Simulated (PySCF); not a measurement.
# C₂H₅F: NMR shifts at several levels of theory

Aim: compute the NMR shifts of C₂H₅F (`CCF`) at several levels, and see how far they spread and what each costs.

The runs use PySCF 2.14.0, with density-fitted response routines of our own; the level of theory stands in each step. All values are computed, except where a source is named. Atoms are numbered from 0 throughout.

### 1 The molecule as given

8 atoms, charge 0, multiplicity 1; geometry from: GFN2-xTB. The atoms were then displaced at random by about 0.01 Å, so the start is not that level's minimum.

Bonds of the start (Å): C0–C1 1.49, C1–F2 1.37, C0–H3 1.08, C0–H4 1.12, C0–H5 1.07, C1–H6 1.10, C1–H7 1.09.

### 2 Geometry optimisation at PBE0-D3(BJ)/def2-SVP

What the job is given:

```
{"job": {"xc": "PBE0", "basis": "def2-SVP", "d3": "d3bj", "grid": 1, "shake": 0.01, "kind": "geom"}, "charge": 0, "multiplicity": 1}
C     -0.758390    -0.038260    -0.045780
C      0.730010    -0.066000     0.013460
F      1.213050     1.142970     0.440770
H     -1.156740     0.203920     0.929930
H     -1.101890     0.758750    -0.748900
H     -1.162240    -0.965620    -0.396050
H      1.188440    -0.245160    -0.968710
H      1.102900    -0.809750     0.722810
```

On the command line:

```sh
> OMP_NUM_THREADS=1 python probes_run.py task.json out
```

The driver reads the jobs from task.json and runs them one after another.

Standard output:

```text
step   0  E = -178.72957542  max force = 0.025927
step   1  E = -178.73137417  max force = 0.002336
step   2  E = -178.73141006  max force = 0.000276
step   3  E = -178.73141376  max force = 0.000320
optimisation converged
```

It took 3.7 s on 1 thread of Arm Neoverse V2, shared host; peak memory 0.3 GiB.

Step by step:

| step | energy from step 0 (eV) | largest force component (eV/Å) |
| --- | --- | --- |
| 0 | 0.0000 | 1.3332 |
| 1 | -0.0489 | 0.1201 |
| 2 | -0.0499 | 0.0142 |
| 3 | -0.0500 | 0.0165 |

Distances of close pairs at the start and the end, largest changes first:

| bond | before (Å) | after (Å) | change (Å) |
| --- | --- | --- | --- |
| C0–H5 | 1.070 | 1.100 | +0.030 |
| C0–H3 | 1.081 | 1.100 | +0.019 |
| C0–H4 | 1.117 | 1.100 | -0.017 |
| C0–C1 | 1.490 | 1.506 | +0.017 |
| C1–H7 | 1.093 | 1.104 | +0.011 |
| C1–H6 | 1.099 | 1.104 | +0.006 |
| C1–F2 | 1.370 | 1.374 | +0.004 |

The end geometry stands in the next job.

| at the end point | value |
| --- | --- |
| point group (found at 0.08 Å tolerance) | Cs |
| rotational constants (GHz, main isotopes) | 36.539, 9.449, 8.298 |
| dipole moment (D) | 1.77 |

### 3 Nuclear shieldings: PBE0/pcSseg-2

What the job is given:

```
{"job": {"kind": "nmr", "xc": "PBE0", "basis": "pcSseg-2", "pop": false}, "charge": 0, "multiplicity": 1}
C     -0.760161    -0.027947    -0.019259
C      0.745424    -0.049286     0.025970
F      1.226834     1.173590     0.427646
H     -1.175747     0.193493     0.974904
H     -1.115288     0.742590    -0.719891
H     -1.150616    -1.002258    -0.348982
H      1.170202    -0.277542    -0.967598
H      1.111542    -0.814283     0.733363
```

Level: GIAO PBE0/pcSseg-2 NMR shielding, non-relativistic, gas phase.

Standard output:

```text
coarse grid: 6360 points
cycle   1  E = -178.9002041972  dE =  9.000e-02  |g| = 4.763e-01  |ddm| = 1.640e+00
cycle   2  E = -178.8714284227  dE =  2.878e-02  |g| = 6.650e-01  |ddm| = 6.227e-01
cycle   3  E = -178.9392328963  dE = -6.780e-02  |g| = 5.910e-02  |ddm| = 3.736e-01
cycle   4  E = -178.9397657268  dE = -5.328e-04  |g| = 2.399e-02  |ddm| = 3.645e-02
cycle   5  E = -178.9398919187  dE = -1.262e-04  |g| = 3.146e-03  |ddm| = 1.471e-02
cycle   6  E = -178.9398936909  dE = -1.772e-06  |g| = 2.620e-04  |ddm| = 1.999e-03
final grid: 60880 points
cycle   7  E = -178.9397870640  dE = -6.023e-05  |g| = 5.921e-03  |ddm| = 2.180e-02
cycle   8  E = -178.9397837634  dE =  3.301e-06  |g| = 7.297e-03  |ddm| = 6.842e-03
cycle   9  E = -178.9397951500  dE = -1.139e-05  |g| = 8.382e-04  |ddm| = 3.671e-03
cycle  10  E = -178.9397952412  dE = -9.114e-08  |g| = 2.995e-04  |ddm| = 5.827e-04
cycle  11  E = -178.9397952546  dE = -1.346e-08  |g| = 2.548e-05  |ddm| = 1.503e-04
cycle  12  E = -178.9397952547  dE = -1.041e-10  |g| = 5.106e-06  |ddm| = 1.709e-05
converged SCF energy = -178.9397952547

GIAO shielding tensors (ppm)
atom      isotropic    diamagn.    paramagn.     s11        s22        s33       span
  0 C      165.661     242.558     -76.897    148.671    165.897    182.415     33.744
  1 C      101.206     236.413    -135.207     60.974     79.561    163.083    102.109
  2 F      409.636     466.799     -57.163    378.920    397.390    452.597     73.676
  3 H       29.851      29.369       0.482     26.599     27.947     35.006      8.407
  4 H       29.850      29.383       0.467     26.608     27.949     34.994      8.385
  5 H       30.310      29.451       0.859     27.076     27.492     36.361      9.285
  6 H       26.841      28.692      -1.851     22.713     27.176     30.633      7.920
  7 H       26.839      28.665      -1.827     22.730     27.167     30.619      7.889
```

Wall time 6.3 s (1 thread of Arm Neoverse V2, shared host); peak memory 0.75 GiB.

Shifts follow as δ = σ(reference) − σ, with reference shieldings (ppm) from runs at the same level and on the same kind of geometry: ¹H TMS 31.25, ¹³C TMS 184.1, ¹⁹F CFCl3 175.8. The references are single molecules in the gas phase, so shifts against H2O, NH3, PH3, H3PO4 or CFCl3 are not on the usual liquid scales and can be off by tens of ppm. Atoms listed in one row are averaged.

| atoms | environment | σ (ppm) | δ (ppm) |
| --- | --- | --- | --- |
| C1 | sp3 CH2 bonded to F | 101.2 | 82.9 |
| C0 | methyl carbon | 165.7 | 18.5 |
| H6, H7 | hydrogen on an sp3 CH2 bonded to F | 26.84 | 4.41 |
| H3, H4, H5 | hydrogen on a methyl carbon | 30.00 | 1.24 |
| F2 | fluorine on an sp3 carbon | 409.6 | -233.8 |

### 4 Shielding tensors: mPW1PW91/pcSseg-2

Settings changed since step 3:

```diff
@@ -1,2 +1,2 @@
-{"job": {"kind": "nmr", "xc": "PBE0", "basis": "pcSseg-2", "pop": false}, "charge": 0, "multiplicity": 1}
+{"job": {"kind": "nmr", "xc": "mPW1PW91", "basis": "pcSseg-2", "pop": false}, "charge": 0, "multiplicity": 1}
 C     -0.760161    -0.027947    -0.019259
```

With the program's defaults for keys left out, this is: GIAO mPW1PW91/pcSseg-2 NMR shielding, non-relativistic, gas phase.

Standard output:

```text
coarse grid: 6360 points
cycle   1  E = -179.0533834703  dE =  8.989e-02  |g| = 4.906e-01  |ddm| = 1.635e+00
cycle   2  E = -179.0226066659  dE =  3.078e-02  |g| = 6.865e-01  |ddm| = 6.346e-01
cycle   3  E = -179.0942044677  dE = -7.160e-02  |g| = 6.010e-02  |ddm| = 3.850e-01
cycle   4  E = -179.0947633932  dE = -5.589e-04  |g| = 2.407e-02  |ddm| = 3.709e-02
cycle   5  E = -179.0948913004  dE = -1.279e-04  |g| = 3.193e-03  |ddm| = 1.474e-02
cycle   6  E = -179.0948931242  dE = -1.824e-06  |g| = 2.587e-04  |ddm| = 2.065e-03
final grid: 60880 points
cycle   7  E = -179.0942800095  dE = -5.661e-05  |g| = 4.730e-03  |ddm| = 1.987e-02
cycle   8  E = -179.0942780459  dE =  1.964e-06  |g| = 5.763e-03  |ddm| = 5.444e-03
cycle   9  E = -179.0942851139  dE = -7.068e-06  |g| = 6.757e-04  |ddm| = 2.884e-03
cycle  10  E = -179.0942851689  dE = -5.501e-08  |g| = 2.826e-04  |ddm| = 4.855e-04
cycle  11  E = -179.0942851811  dE = -1.214e-08  |g| = 2.311e-05  |ddm| = 1.458e-04
cycle  12  E = -179.0942851812  dE = -8.589e-11  |g| = 4.172e-06  |ddm| = 1.474e-05
converged SCF energy = -179.0942851812

GIAO shielding tensors (ppm)
atom      isotropic    diamagn.    paramagn.     s11        s22        s33       span
  0 C      164.958     242.853     -77.895    148.158    165.148    181.569     33.411
  1 C      100.576     236.680    -136.104     60.359     79.090    162.280    101.921
  2 F      410.093     466.965     -56.872    379.852    398.228    452.199     72.347
  3 H       29.897      29.385       0.512     26.661     28.011     35.020      8.359
  4 H       29.897      29.400       0.496     26.670     28.013     35.008      8.338
  5 H       30.361      29.470       0.891     27.144     27.557     36.382      9.238
  6 H       26.902      28.690      -1.788     22.797     27.230     30.680      7.883
  7 H       26.901      28.663      -1.763     22.814     27.221     30.666      7.853
```

It took 6.5 s on 1 thread of Arm Neoverse V2, shared host; peak memory 0.75 GiB.

This run: δ C1 82.9, C0 18.6, F2 -232.9, H6 4.39, H3 1.24 ppm (means over like atoms).

### 5 Nuclear shieldings: WP04/pcSseg-2

Settings changed since step 4:

```diff
@@ -1,2 +1,2 @@
-{"job": {"kind": "nmr", "xc": "mPW1PW91", "basis": "pcSseg-2", "pop": false}, "charge": 0, "multiplicity": 1}
+{"job": {"kind": "nmr", "xc": "WP04", "basis": "pcSseg-2", "pop": false}, "charge": 0, "multiplicity": 1}
 C     -0.760161    -0.027947    -0.019259
```

Method: GIAO WP04/pcSseg-2 NMR shielding, non-relativistic, gas phase.

Standard output:

```text
coarse grid: 6360 points
cycle   1  E = -182.8695517476  dE =  7.326e-02  |g| = 8.010e-01  |ddm| = 1.600e+00
cycle   2  E = -182.7281373533  dE =  1.414e-01  |g| = 1.248e+00  |ddm| = 1.133e+00
cycle   3  E = -182.9707930567  dE = -2.427e-01  |g| = 1.281e-01  |ddm| = 8.071e-01
cycle   4  E = -182.9735920693  dE = -2.799e-03  |g| = 4.463e-02  |ddm| = 8.158e-02
cycle   5  E = -182.9740514485  dE = -4.594e-04  |g| = 5.887e-03  |ddm| = 2.756e-02
cycle   6  E = -182.9740576868  dE = -6.238e-06  |g| = 8.683e-04  |ddm| = 3.835e-03
final grid: 60880 points
cycle   7  E = -182.9748464149  dE = -9.641e-05  |g| = 7.880e-03  |ddm| = 2.865e-02
cycle   8  E = -182.9748337943  dE =  1.262e-05  |g| = 1.148e-02  |ddm| = 9.196e-03
cycle   9  E = -182.9748591857  dE = -2.539e-05  |g| = 1.201e-03  |ddm| = 5.321e-03
cycle  10  E = -182.9748593815  dE = -1.958e-07  |g| = 4.561e-04  |ddm| = 8.553e-04
cycle  11  E = -182.9748594181  dE = -3.655e-08  |g| = 4.558e-05  |ddm| = 2.491e-04
cycle  12  E = -182.9748594184  dE = -3.387e-10  |g| = 1.196e-05  |ddm| = 2.833e-05
converged SCF energy = -182.9748594184

GIAO shielding tensors (ppm)
atom      isotropic    diamagn.    paramagn.     s11        s22        s33       span
  0 C      152.708     242.152     -89.443    136.945    152.082    169.098     32.153
  1 C       86.572     237.140    -150.568     44.975     65.862    148.880    103.905
  2 F      404.758     470.596     -65.838    385.335    389.774    439.163     53.828
  3 H       30.182      29.784       0.398     27.189     28.487     34.870      7.681
  4 H       30.180      29.802       0.379     27.194     28.489     34.858      7.664
  5 H       30.668      29.967       0.701     27.697     28.053     36.254      8.557
  6 H       27.328      29.078      -1.750     23.497     27.599     30.889      7.391
  7 H       27.327      29.046      -1.719     23.513     27.591     30.876      7.364
```

Wall time 6.5 s (1 thread of Arm Neoverse V2, shared host); peak memory 0.75 GiB.

Key values: δ C1 85.5, C0 19.4, F2 -227.4, H6 4.28, H3 1.27 ppm (means over like atoms).

### 6 Shielding tensors: B97-2/pcSseg-2

Settings changed since step 5:

```diff
@@ -1,2 +1,2 @@
-{"job": {"kind": "nmr", "xc": "WP04", "basis": "pcSseg-2", "pop": false}, "charge": 0, "multiplicity": 1}
+{"job": {"kind": "nmr", "xc": "B97-2", "basis": "pcSseg-2", "pop": false}, "charge": 0, "multiplicity": 1}
 C     -0.760161    -0.027947    -0.019259
```

Method: GIAO B97-2/pcSseg-2 NMR shielding, non-relativistic, gas phase.

Standard output:

```text
coarse grid: 6360 points
cycle   1  E = -179.0360733213  dE =  8.236e-02  |g| = 5.115e-01  |ddm| = 1.645e+00
cycle   2  E = -178.9957703032  dE =  4.030e-02  |g| = 7.414e-01  |ddm| = 6.935e-01
cycle   3  E = -179.0800839571  dE = -8.431e-02  |g| = 6.423e-02  |ddm| = 4.351e-01
cycle   4  E = -179.0807584631  dE = -6.745e-04  |g| = 2.513e-02  |ddm| = 4.085e-02
cycle   5  E = -179.0808993092  dE = -1.408e-04  |g| = 3.260e-03  |ddm| = 1.526e-02
cycle   6  E = -179.0809011918  dE = -1.883e-06  |g| = 2.658e-04  |ddm| = 2.194e-03
final grid: 60880 points
cycle   7  E = -179.0782792494  dE = -6.565e-05  |g| = 5.674e-03  |ddm| = 2.839e-02
cycle   8  E = -179.0782756398  dE =  3.610e-06  |g| = 7.510e-03  |ddm| = 6.356e-03
cycle   9  E = -179.0782837962  dE = -8.156e-06  |g| = 6.291e-04  |ddm| = 3.833e-03
cycle  10  E = -179.0782838552  dE = -5.900e-08  |g| = 2.516e-04  |ddm| = 4.045e-04
cycle  11  E = -179.0782838704  dE = -1.517e-08  |g| = 2.347e-05  |ddm| = 1.555e-04
cycle  12  E = -179.0782838705  dE = -9.413e-11  |g| = 3.621e-06  |ddm| = 1.573e-05
converged SCF energy = -179.0782838705

GIAO shielding tensors (ppm)
atom      isotropic    diamagn.    paramagn.     s11        s22        s33       span
  0 C      164.737     243.014     -78.277    148.363    164.611    181.237     32.873
  1 C      100.944     236.984    -136.040     61.165     79.940    161.729    100.564
  2 F      408.431     467.409     -58.978    379.855    396.277    449.160     69.305
  3 H       29.957      29.509       0.448     26.770     28.097     35.004      8.234
  4 H       29.957      29.528       0.429     26.779     28.099     34.992      8.213
  5 H       30.409      29.592       0.817     27.239     27.643     36.346      9.107
  6 H       26.960      28.817      -1.857     22.875     27.286     30.720      7.845
  7 H       26.958      28.786      -1.828     22.891     27.277     30.706      7.815
```

Wall time 6.5 s (1 thread of Arm Neoverse V2, shared host); peak memory 0.75 GiB.

This run: δ C1 82.5, C0 18.7, F2 -231.0, H6 4.40, H3 1.25 ppm (means over like atoms).

### 7 NMR shieldings: BHandHLYP/pcSseg-2

Settings changed since step 6:

```diff
@@ -1,2 +1,2 @@
-{"job": {"kind": "nmr", "xc": "B97-2", "basis": "pcSseg-2", "pop": false}, "charge": 0, "multiplicity": 1}
+{"job": {"kind": "nmr", "xc": "BHandHLYP", "basis": "pcSseg-2", "pop": false}, "charge": 0, "multiplicity": 1}
 C     -0.760161    -0.027947    -0.019259
```

With the program's defaults for keys left out, this is: GIAO BHandHLYP/pcSseg-2 NMR shielding, non-relativistic, gas phase.

Standard output:

```text
coarse grid: 6360 points
cycle   1  E = -179.0046992122  dE =  1.269e-01  |g| = 4.797e-01  |ddm| = 1.621e+00
cycle   2  E = -179.0047236975  dE = -2.449e-05  |g| = 5.286e-01  |ddm| = 4.537e-01
cycle   3  E = -179.0446343256  dE = -3.991e-02  |g| = 3.848e-02  |ddm| = 2.349e-01
cycle   4  E = -179.0448475940  dE = -2.133e-04  |g| = 1.662e-02  |ddm| = 2.281e-02
cycle   5  E = -179.0449088228  dE = -6.123e-05  |g| = 3.432e-03  |ddm| = 1.211e-02
cycle   6  E = -179.0449114276  dE = -2.605e-06  |g| = 2.694e-04  |ddm| = 2.023e-03
final grid: 60880 points
cycle   7  E = -179.0456631140  dE = -2.408e-05  |g| = 2.638e-03  |ddm| = 1.531e-02
cycle   8  E = -179.0456633324  dE = -2.184e-07  |g| = 2.491e-03  |ddm| = 2.403e-03
cycle   9  E = -179.0456644821  dE = -1.150e-06  |g| = 2.861e-04  |ddm| = 1.151e-03
cycle  10  E = -179.0456644904  dE = -8.318e-09  |g| = 1.413e-04  |ddm| = 1.990e-04
cycle  11  E = -179.0456644939  dE = -3.494e-09  |g| = 7.936e-06  |ddm| = 7.558e-05
cycle  12  E = -179.0456644939  dE = -1.489e-11  |g| = 1.606e-06  |ddm| = 6.733e-06
converged SCF energy = -179.0456644939

GIAO shielding tensors (ppm)
atom      isotropic    diamagn.    paramagn.     s11        s22        s33       span
  0 C      165.418     239.769     -74.351    148.376    165.962    181.918     33.542
  1 C      103.505     234.236    -130.732     64.779     82.853    162.883     98.104
  2 F      418.956     467.456     -48.500    389.853    407.845    459.170     69.317
  3 H       29.977      29.336       0.641     26.695     28.079     35.155      8.460
  4 H       29.976      29.346       0.630     26.703     28.081     35.143      8.440
  5 H       30.491      29.479       1.012     27.271     27.649     36.552      9.281
  6 H       27.144      28.772      -1.628     23.091     27.406     30.935      7.844
  7 H       27.142      28.749      -1.607     23.107     27.396     30.922      7.815
```

Run time: 6.5 s. Hardware: 1 thread of Arm Neoverse V2, shared host; peak memory 0.75 GiB.

Key values: δ C1 80.8, C0 18.8, F2 -216.9, H6 4.31, H3 1.30 ppm (means over like atoms).

### 8 Nuclear shieldings: CAM-B3LYP/pcSseg-2

Settings changed since step 7:

```diff
@@ -1,2 +1,2 @@
-{"job": {"kind": "nmr", "xc": "BHandHLYP", "basis": "pcSseg-2", "pop": false}, "charge": 0, "multiplicity": 1}
+{"job": {"kind": "nmr", "xc": "CAM-B3LYP", "basis": "pcSseg-2", "pop": false}, "charge": 0, "multiplicity": 1}
 C     -0.760161    -0.027947    -0.019259
```

Level: GIAO CAM-B3LYP/pcSseg-2 NMR shielding, non-relativistic, gas phase.

Standard output:

```text
coarse grid: 6360 points
cycle   1  E = -179.0257330499  dE =  1.289e-01  |g| = 5.037e-01  |ddm| = 1.624e+00
cycle   2  E = -179.0107340380  dE =  1.500e-02  |g| = 6.400e-01  |ddm| = 5.218e-01
cycle   3  E = -179.0677256297  dE = -5.699e-02  |g| = 4.416e-02  |ddm| = 2.812e-01
cycle   4  E = -179.0680049583  dE = -2.793e-04  |g| = 1.785e-02  |ddm| = 2.555e-02
cycle   5  E = -179.0680734403  dE = -6.848e-05  |g| = 3.713e-03  |ddm| = 1.277e-02
cycle   6  E = -179.0680764418  dE = -3.002e-06  |g| = 2.558e-04  |ddm| = 2.420e-03
final grid: 60880 points
cycle   7  E = -179.0688465705  dE = -4.210e-05  |g| = 3.652e-03  |ddm| = 1.679e-02
cycle   8  E = -179.0688464486  dE =  1.220e-07  |g| = 3.903e-03  |ddm| = 3.343e-03
cycle   9  E = -179.0688490965  dE = -2.648e-06  |g| = 4.804e-04  |ddm| = 1.684e-03
cycle  10  E = -179.0688491215  dE = -2.505e-08  |g| = 2.128e-04  |ddm| = 3.323e-04
cycle  11  E = -179.0688491296  dE = -8.022e-09  |g| = 1.374e-05  |ddm| = 1.146e-04
cycle  12  E = -179.0688491296  dE = -3.786e-11  |g| = 2.625e-06  |ddm| = 1.159e-05
converged SCF energy = -179.0688491296

GIAO shielding tensors (ppm)
atom      isotropic    diamagn.    paramagn.     s11        s22        s33       span
  0 C      163.631     239.408     -75.777    145.593    163.977    181.322     35.729
  1 C       98.433     233.632    -135.198     57.608     75.988    161.704    104.096
  2 F      411.860     467.338     -55.478    381.222    398.928    455.429     74.207
  3 H       29.863      29.283       0.580     26.660     28.006     34.922      8.261
  4 H       29.863      29.286       0.577     26.670     28.008     34.910      8.239
  5 H       30.349      29.399       0.950     27.179     27.566     36.302      9.124
  6 H       26.880      28.661      -1.781     22.801     27.244     30.597      7.795
  7 H       26.878      28.645      -1.767     22.818     27.235     30.582      7.765
```

Wall time 8.5 s (1 thread of Arm Neoverse V2, shared host); peak memory 0.78 GiB.

In short: δ C1 84.1, C0 18.9, F2 -225.9, H6 4.46, H3 1.31 ppm (means over like atoms).

### 9 Nuclear shieldings: wB97X-D/pcSseg-2

Settings changed since step 8:

```diff
@@ -1,2 +1,2 @@
-{"job": {"kind": "nmr", "xc": "CAM-B3LYP", "basis": "pcSseg-2", "pop": false}, "charge": 0, "multiplicity": 1}
+{"job": {"kind": "nmr", "xc": "wB97X-D", "basis": "pcSseg-2", "pop": false}, "charge": 0, "multiplicity": 1}
 C     -0.760161    -0.027947    -0.019259
```

With the program's defaults for keys left out, this is: GIAO wB97X-D/pcSseg-2 NMR shielding, non-relativistic, gas phase.

Standard output:

```text
coarse grid: 6360 points
cycle   1  E = -179.0398176880  dE =  1.394e-01  |g| = 5.050e-01  |ddm| = 1.642e+00
cycle   2  E = -179.0353812687  dE =  4.436e-03  |g| = 5.877e-01  |ddm| = 4.538e-01
cycle   3  E = -179.0825445666  dE = -4.716e-02  |g| = 3.663e-02  |ddm| = 2.282e-01
cycle   4  E = -179.0827500507  dE = -2.055e-04  |g| = 1.430e-02  |ddm| = 2.220e-02
cycle   5  E = -179.0827942660  dE = -4.422e-05  |g| = 3.399e-03  |ddm| = 1.117e-02
cycle   6  E = -179.0827969308  dE = -2.665e-06  |g| = 3.356e-04  |ddm| = 2.407e-03
final grid: 60880 points
cycle   7  E = -179.0841693063  dE = -1.469e-04  |g| = 8.538e-03  |ddm| = 3.467e-02
cycle   8  E = -179.0841679990  dE =  1.307e-06  |g| = 9.567e-03  |ddm| = 7.438e-03
cycle   9  E = -179.0841809928  dE = -1.299e-05  |g| = 5.676e-04  |ddm| = 3.444e-03
cycle  10  E = -179.0841810364  dE = -4.367e-08  |g| = 3.153e-04  |ddm| = 4.900e-04
cycle  11  E = -179.0841810585  dE = -2.204e-08  |g| = 2.249e-05  |ddm| = 1.897e-04
cycle  12  E = -179.0841810587  dE = -2.167e-10  |g| = 5.434e-06  |ddm| = 3.418e-05
converged SCF energy = -179.0841810587

GIAO shielding tensors (ppm)
atom      isotropic    diamagn.    paramagn.     s11        s22        s33       span
  0 C      165.817     242.513     -76.696    148.942    166.095    182.415     33.473
  1 C      101.760     236.693    -134.933     61.499     80.015    163.767    102.268
  2 F      413.679     466.427     -52.748    383.876    402.082    455.078     71.202
  3 H       29.943      29.437       0.505     26.677     28.051     35.101      8.424
  4 H       29.941      29.453       0.488     26.684     28.052     35.087      8.403
  5 H       30.424      29.525       0.899     27.180     27.599     36.491      9.311
  6 H       26.995      28.784      -1.789     22.912     27.291     30.781      7.869
  7 H       26.992      28.761      -1.768     22.928     27.281     30.768      7.840
```

Wall time 8.2 s (1 thread of Arm Neoverse V2, shared host); peak memory 0.79 GiB.

Key values: δ C1 82.7, C0 18.6, F2 -227.3, H6 4.36, H3 1.25 ppm (means over like atoms).

[end of part 1 of 2]
